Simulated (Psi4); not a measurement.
# C2H2F (SMILES C=[C]F) at U-wB97X-D/pcseg-1 (sweep point 6)

What is the vertical electron affinity of C2H2F at U-wB97X-D/pcseg-1 (sweep point 6)? The job is set up through a Python script.

The calculation is run with Psi4 1.11.

## 1. Starting point

C2H2F has 5 atoms, charge 0, and is taken as a doublet. As SMILES, `C=[C]F`. The shape is that of a PBE0-D4/def2-TZVP optimisation.

Bond lengths: C1–C2 1.309 Å, C2–F3 1.302 Å, C1–H4 1.087 Å, C1–H5 1.080 Å. Angles: C1–C2–F3 130.3°, C2–C1–H4 120.7°, C2–C1–H5 119.9°, H4–C1–H5 119.4°.

## 2. The energy at U-wB97X-D/pcseg-1 (sweep point 6)

File job.py:

```python
import psi4

psi4.set_memory('1600 MB')
psi4.set_num_threads(1)
psi4.core.set_output_file('run.log', False)

geom = psi4.geometry("""
0 2
C      0.488200    -0.200400     0.008400
C     -0.592700     0.393700     0.447100
F     -1.725600     0.629500    -0.148900
H      0.534700    -0.590400    -1.005400
H      1.345200    -0.306200     0.657500
symmetry c1
""")

options = {'basis': 'pcseg-1', 'reference': 'uks', 'puream': True, 'scf_type': 'pk', 'dft_radial_points': 99, 'dft_spherical_points': 590, 'maxiter': 150}
psi4.set_options(options)

e, wfn = psi4.energy("WB97X-D", return_wfn=True)
print('E =', round(e, 9))
```

Launch:

```
python job.py
```

run.log:

```text
[...]
  Running in c1 symmetry.
[...]
  Nuclear repulsion =   60.961139739115154
[...]
  Multiplicity = 2
[...]
  Nalpha       = 12
  Nbeta        = 11
[...]
    Number of basis functions: 52
[...]
   @UKS iter   1:  -176.91962273307800   -4.59213e-01   9.31073e-03 DIIS/ADIIS
[...]
   @UKS iter  11:  -177.04415577288643   -5.23613e-09   2.47655e-07 DIIS
[...]
   @S^2 Observed:                7.621139853E-01
[...]
    Orbital Energies [Eh]
    ---------------------
    Alpha Occupied:
       1A    -24.859392     2A    -10.402852     3A    -10.301804
       4A     -1.393230     5A     -0.892158     6A     -0.727608
       7A     -0.619110     8A     -0.600868     9A     -0.599546
      10A     -0.523488    11A     -0.367884    12A     -0.356202
    Alpha Virtual:
      13A      0.079632    14A      0.148377    15A      0.170438
      16A      0.243393    17A      0.314330    18A      0.460954
      19A      0.489876    20A      0.539256    21A      0.570309
      22A      0.586616    23A      0.677287    24A      0.711227
      25A      0.743881    26A      0.811472    27A      1.015588
[...]
  @UKS Final Energy:  -177.04415577288643
   => Energetics <=
    Nuclear Repulsion Energy =             60.9611397391151542
    One-Electron Energy =                -362.8032819048474948
    Two-Electron Energy =                 140.0883905967312444
    DFT Exchange-Correlation Energy =     -15.2898762079044559
    Empirical Dispersion Energy =          -0.0005279959808498
    VV10 Nonlocal Energy =                  0.0000000000000000
    Total Energy =                       -177.0441557728864268
[...]
 Multipole Moments:
 ------------------------------------------------------------------------------------
     Multipole            Electronic (a.u.)      Nuclear  (a.u.)        Total (a.u.)
 ------------------------------------------------------------------------------------
 L = 1.  Multiply by 2.5417464519 to convert [e a0] to [Debye]
 Dipole X            :         -3.7063034            4.0554146            0.3491111
 Dipole Y            :          1.5435821           -1.7111878           -0.1676057
 Dipole Z            :          0.1575052           -0.2330006           -0.0754954
 Magnitude           :                                                    0.3945501
[...]
```

On the terminal:

```text
E = -177.044155773
```

It took 9.3 s on 1 thread of Intel Xeon Platinum 8488C (Sapphire Rapids), shared host; peak memory 0.61 GiB.

## 3. The singlet anion at the same level

File calc.py:

```python
import psi4

psi4.set_memory('1600 MB')
psi4.set_num_threads(1)
psi4.set_output_file('c2h2f.out', False)

geom = psi4.geometry("""
-1 1
C      0.488200    -0.200400     0.008400
C     -0.592700     0.393700     0.447100
F     -1.725600     0.629500    -0.148900
H      0.534700    -0.590400    -1.005400
H      1.345200    -0.306200     0.657500
symmetry c1
""")

psi4.set_options({
    'basis': 'pcseg-1',
    'reference': 'rks',
    'puream': True,
    'scf_type': 'pk',
    'dft_radial_points': 99,
    'dft_spherical_points': 590,
})

result = psi4.energy('wb97x-d', molecule=geom)
print('E =', round(result, 9))
for k, v in sorted(psi4.core.scalar_variables().items()):
    print(f'{k:45s} {v:18.10f}')
```

Launch:

```
python calc.py
```

c2h2f.out:

```text
[...]
  Running in c1 symmetry.
[...]
  Nuclear repulsion =   60.961139739115154
[...]
  Multiplicity = 1
[...]
  Nalpha       = 12
  Nbeta        = 12
[...]
    Number of basis functions: 52
[...]
   @RKS iter   1:  -176.82194171994632   -3.61532e-01   1.20058e-02 DIIS/ADIIS
[...]
   @RKS iter  10:  -177.05072116524630   -4.54855e-09   1.76177e-07 DIIS
[...]
    Orbital Energies [Eh]
    ---------------------
    Doubly Occupied:
       1A    -24.565156     2A    -10.042772     3A    -10.016302
       4A     -1.099647     5A     -0.590991     6A     -0.441049
       7A     -0.326969     8A     -0.317719     9A     -0.305083
      10A     -0.253718    11A     -0.081755    12A      0.016692
[...]
  @RKS Final Energy:  -177.05072116524630
   => Energetics <=
    Nuclear Repulsion Energy =             60.9611397391151542
    One-Electron Energy =                -369.4603140206857006
    Two-Electron Energy =                 146.9100983488932570
    DFT Exchange-Correlation Energy =     -15.4611172365881497
    Empirical Dispersion Energy =          -0.0005279959808498
    VV10 Nonlocal Energy =                  0.0000000000000000
    Total Energy =                       -177.0507211652463013
[...]
 Multipole Moments:
 ------------------------------------------------------------------------------------
     Multipole            Electronic (a.u.)      Nuclear  (a.u.)        Total (a.u.)
 ------------------------------------------------------------------------------------
 L = 1.  Multiply by 2.5417464519 to convert [e a0] to [Debye]
 Dipole X            :         -4.6100484            4.0554146           -0.5546338
 Dipole Y            :          1.6792655           -1.7111878           -0.0319223
 Dipole Z            :         -0.4610519           -0.2330006           -0.6940525
 Magnitude           :                                                    0.8890144
[...]
```

On the terminal:

```text
E = -177.050721165
CURRENT ENERGY                                   -177.0507211652
CURRENT REFERENCE ENERGY                         -177.0507211652
DD SOLVATION ENERGY                                 0.0000000000
DFT FUNCTIONAL TOTAL ENERGY                      -177.0501931693
DFT TOTAL ENERGY                                 -177.0507211652
DFT VV10 ENERGY                                     0.0000000000
DFT XC ENERGY                                     -15.4611172366
DISPERSION CORRECTION ENERGY                       -0.0005279960
GRID ELECTRONS ALPHA                               12.0000001430
GRID ELECTRONS BETA                                12.0000001430
GRID ELECTRONS TOTAL                               24.0000002860
NUCLEAR REPULSION ENERGY                           60.9611397391
ONE-ELECTRON ENERGY                              -369.4603140207
PCM POLARIZATION ENERGY                             0.0000000000
PE ENERGY                                           0.0000000000
SCF ITERATION ENERGY                             -177.0507211652
SCF ITERATIONS                                     10.0000000000
SCF TOTAL ENERGY                                 -177.0507211652
TWO-ELECTRON ENERGY                               146.9100983489
WB97X-D DISPERSION CORRECTION ENERGY               -0.0005279960
XC GRID RADIAL POINTS                              99.0000000000
XC GRID SPHERICAL POINTS                          590.0000000000
XC GRID TOTAL POINTS                           279894.0000000000
```

It took 6.9 s on 1 thread of Intel Xeon Platinum 8488C (Sapphire Rapids), shared host; peak memory 0.61 GiB.

## 4. What came out

At U-wB97X-D/pcseg-1 (sweep point 6):

```
                                                            quantity          value
                                         doublet C2H2F: total energy  -177.04416 Eh
                                        doublet C2H2F: dipole moment         1.00 D
                   doublet C2H2F: HOMO energy (highest over α and β)       -9.69 eV
                    doublet C2H2F: LUMO energy (lowest over α and β)       -0.82 eV
                                    doublet C2H2F: dispersion energy   -1.39 kJ/mol
                                                 doublet C2H2F: ⟨S²⟩          0.762
                                         singlet anion: total energy  -177.05072 Eh
                                          singlet anion: HOMO energy        0.45 eV
                                          singlet anion: LUMO energy        9.45 eV
singlet anion: HOMO–LUMO gap (to an unbound level, set by the basis)        9.00 eV
                                    singlet anion: dispersion energy   -1.39 kJ/mol
                   vertical electron affinity (to the singlet anion)       0.179 eV
```

What this shows: At fixed nuclei the extra electron is bound by 0.18 eV (17.2 kJ/mol). The basis has no diffuse functions, so the error can be as large as this value. The HOMO (singlet anion) lies at positive energy, 0.45 eV; only total energies tell whether the electron is bound.
